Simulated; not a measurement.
A set of related cells and their volume per atom.

Cell A: CSO (R3m), 3 atoms in the cell; this is a structure built by hand that this text hasn't matched to a measured one, k-point mesh 8×8×8 on the run's own vectors.
```
COS
1.0
    3.08804     1.78288     1.96897
   -3.08804     1.78288     1.96897
    0.00000    -3.56576     1.96897
O C S
1 1 1
Cartesian
  0.00000   0.00000   1.78846
  0.00000   0.00000   2.95712
  0.00000   0.00000   4.52194
```

Cell B: CSO (C2/m), 6 atoms in the cell; this is a structure built by hand that this text hasn't matched to a measured one, k-point mesh 8×8×4 on the run's own vectors.
```
CELL_PARAMETERS angstrom
      2.70590    -2.88783    -0.02024
      2.70590     2.88783    -0.02024
     -2.01799     0.00000     8.60096
ATOMIC_POSITIONS crystal
  O  0.28448 0.28448 0.09773
  C  0.46292 0.46292 0.20186
  S  0.70073 0.70073 0.34305
  O  0.71552 0.71552 0.90227
  C  0.53708 0.53708 0.79814
  S  0.29927 0.29927 0.65695
```

Plane-wave PAW calculations with the program, its default PAW set. Each column's cells are at rest at that level. The structures are the rest points that the relaxations reached, not proven lowest. The meshes named are those of the closing points.

Values (Å³):

| cell | PBE+D3(BJ) | r2SCAN+D4 (own geometry) |
|---|---|---|
| A | 21.68 | 21.02 |
| B | 22.36 | 21.58 |

With PBE+D3(BJ) the value of B exceeds that of A by 0.68 Å³. With r2SCAN+D4 (own geometry) the value of B exceeds that of A by 0.56 Å³.
